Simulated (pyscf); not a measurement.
**Routes from `[OH][BH][F]` + `[H][H]`**

Candidate steps were set up to break at most two bonds and form at most two, but a saddle found can belong to another step than the one sought: row 3 breaks three and forms three. Each was searched with GFN2-xTB (tblite) first. PySCF, gas phase, ωB97X-D3(BJ)/def2-SVP geometries. Energies: ωB97M-D3(BJ)/def2-TZVP, kJ/mol, from the separated reactants, singlet surface; ΔG‡ with ideal gas, 1 atm, RRHO with modes under 100 cm⁻¹ raised to 100, one conformer, R ln 2 for chiral ones without a mode under 150 cm⁻¹.

```csv
products,type,ΔE‡,ΔE,ΔG‡ 298 K,ΔG‡ 900 K,ν‡ (cm⁻¹)
H₂B–F + H₂O,"four-centre exchange (B–O, H–H broken, B–H, H–O formed)",198.3,+140.0,239.4,315.4,1463i
H₂B–OH + HF,four-centre exchange,220.4,+140.7,260.7,334.2,1185i
H₂B–F + H₂O,"multi-bond step (B–O, H–H, H–O broken, B–H, H–O, H–O formed)",504.0,+140.0,525.8,595.6,1818i
```

Row 1: On the product side the descent ends in an adduct with a B–O contact, 44.6 kJ/mol under the separated species and 105.8 kJ/mol under the saddle at ωB97X-D3(BJ)/def2-TZVP. Row 3: On the product side the descent ends in an adduct with a B–O contact, 44.6 kJ/mol under the separated species and 420.0 kJ/mol under the saddle at ωB97X-D3(BJ)/def2-TZVP. 

Plain bond fissions and candidates not yet searched are not listed, and one of them may be faster. Each barrier is that of the saddle found; lower ones may exist.
